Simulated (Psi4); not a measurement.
# PN (phosphorus nitride): B3LYP/def2-TZVP (sweep point 5)

What is the vertical singlet–triplet gap of PN (phosphorus nitride) at B3LYP/def2-TZVP (sweep point 5)? 

Program for the calculation: Psi4 1.11.

4 further runs of the same task are left out: 4 set aside as unsound or not needed.

## (1) The structure to begin with

The species is PN (2 atoms), meant as a singlet with charge 0. SMILES: `N#P`. The bond length is the measured one.

Bond lengths: N1–P2 1.491 Å.

## (2) A single-point energy at B3LYP/def2-TZVP (sweep point 5)

job.inp reads:

```
memory 1600 MB

molecule {
  N      0.00000000     0.00000000     0.00000000
  P      0.00000000     0.00000000     2.81732843
  units au
  symmetry c1
}

set {
  basis def2-TZVP
  puream true
  scf_type pk
  dft_radial_points 99
  dft_spherical_points 590
  d_convergence 1e-06
  e_convergence 1e-06
}

energy_value, wavefunction = energy("b3lyp", return_wfn=True)
```

Run with:

```
psi4 job.inp job.out -n 1
```

job.out:

```text
[...]
  Running in c1 symmetry.
[...]
  Nuclear repulsion =   37.269350240433290
[...]
  Multiplicity = 1
[...]
  Nalpha       = 11
  Nbeta        = 11
[...]
    Number of basis functions: 68
[...]
   @RKS iter   1:  -395.67985750653463   -5.89665e-02   1.44083e-02 DIIS/ADIIS
[...]
   @RKS iter   9:  -396.11579659892504   -4.11126e-09   5.11458e-07 DIIS
[...]
    Orbital Energies [Eh]
    ---------------------
    Doubly Occupied:
       1A    -77.103643     2A    -14.351342     3A     -6.592440
       4A     -4.753424     5A     -4.753424     6A     -4.748452
       7A     -0.853806     8A     -0.498338     9A     -0.337971
      10A     -0.337971    11A     -0.330317
[...]
  @RKS Final Energy:  -396.11579659892504
   => Energetics <=
    Nuclear Repulsion Energy =             37.2693502404332904
    One-Electron Energy =                -620.1411350061621306
    Two-Electron Energy =                 211.0071887872898344
    DFT Exchange-Correlation Energy =     -24.2512006204860207
    Empirical Dispersion Energy =           0.0000000000000000
    VV10 Nonlocal Energy =                  0.0000000000000000
    Total Energy =                       -396.1157965989251011
[...]
 Multipole Moments:
 ------------------------------------------------------------------------------------
     Multipole            Electronic (a.u.)      Nuclear  (a.u.)        Total (a.u.)
 ------------------------------------------------------------------------------------
 L = 1.  Multiply by 2.5417464519 to convert [e a0] to [Debye]
 Dipole X            :          0.0000000            0.0000000            0.0000000
 Dipole Y            :          0.0000000            0.0000000            0.0000000
 Dipole Z            :          1.5560335           -0.4240837            1.1319497
 Magnitude           :                                                    1.1319497
[...]
```

Run time: 4.8 s. Hardware: 1 thread of Intel Xeon Platinum 8375C at 2.90GHz (Ice Lake), shared host; peak memory 0.45 GiB.

## (3) The triplet, same level

job.inp reads:

```
memory 1.6 GB

molecule system {
  0 3
  N      0.00000000     0.00000000     0.00000000
  P      0.00000000     0.00000000     2.81732843
  units bohr
  symmetry c1
}

set globals {
  basis def2-TZVP
  reference uks
  puream true
  scf_type pk
  dft_radial_points 99
  dft_spherical_points 590
  d_convergence 1e-06
  e_convergence 1e-06
  maxiter 100
}

e_tot, wfn = energy("b3lyp", return_wfn=True)
print_variables()
```

Run with:

```
psi4 -i job.inp -o job.out -n 1
```

job.out:

```text
[...]
  Running in c1 symmetry.
[...]
  Nuclear repulsion =   37.269350240433290
[...]
  Multiplicity = 3
[...]
  Nalpha       = 12
  Nbeta        = 10
[...]
    Number of basis functions: 68
[...]
   @UKS iter   1:  -395.58528871129408    3.56023e-02   1.33930e-02 DIIS/ADIIS
[...]
   @UKS iter  12:  -395.97222292923863   -1.42605e-08   1.16561e-07 DIIS
[...]
   @S^2 Observed:                2.016762938E+00
[...]
    Orbital Energies [Eh]
    ---------------------
    Alpha Occupied:
       1A    -77.120679     2A    -14.385246     3A     -6.603543
       4A     -4.767426     5A     -4.764382     6A     -4.761736
       7A     -0.896939     8A     -0.543902     9A     -0.402146
      10A     -0.378222    11A     -0.364699    12A     -0.181285
    Alpha Virtual:
      13A     -0.110298    14A      0.032588    15A      0.216686
      16A      0.217562    17A      0.217836    18A      0.252717
      19A      0.253236    20A      0.256103    21A      0.354304
      22A      0.355777    23A      0.361817    24A      0.383883
      25A      0.385113    26A      0.484609    27A      0.748524
[...]
  @UKS Final Energy:  -395.97222292923863
   => Energetics <=
    Nuclear Repulsion Energy =             37.2693502404332904
    One-Electron Energy =                -619.6899787825543626
    Two-Electron Energy =                 210.7083706160063059
    DFT Exchange-Correlation Energy =     -24.2599650031238561
    Empirical Dispersion Energy =           0.0000000000000000
    VV10 Nonlocal Energy =                  0.0000000000000000
    Total Energy =                       -395.9722229292386828
[...]
 Multipole Moments:
 ------------------------------------------------------------------------------------
     Multipole            Electronic (a.u.)      Nuclear  (a.u.)        Total (a.u.)
 ------------------------------------------------------------------------------------
 L = 1.  Multiply by 2.5417464519 to convert [e a0] to [Debye]
 Dipole X            :          0.0000000            0.0000000            0.0000000
 Dipole Y            :          0.0000000            0.0000000            0.0000000
 Dipole Z            :          0.9376196           -0.4240837            0.5135359
 Magnitude           :                                                    0.5135359
[...]
```

Run time: 7.5 s. Hardware: 1 thread of Intel Xeon Platinum 8375C at 2.90GHz (Ice Lake), shared host; peak memory 0.45 GiB.

## (4) Outcome

Level: B3LYP/def2-TZVP (sweep point 5).

```
                                        quantity          value
                           singlet: total energy  -396.11580 Eh
                          singlet: dipole moment         2.88 D
                            singlet: HOMO energy       -8.99 eV
                            singlet: LUMO energy       -2.57 eV
                          singlet: HOMO–LUMO gap        6.41 eV
                           triplet: total energy  -395.97222 Eh
                          triplet: dipole moment         1.31 D
     triplet: HOMO energy (highest over α and β)       -4.93 eV
                                   triplet: ⟨S²⟩          2.017
vertical energy of the triplet above the singlet       3.907 eV
```

At this shape the triplet lies 3.91 eV (377 kJ/mol) above the singlet.
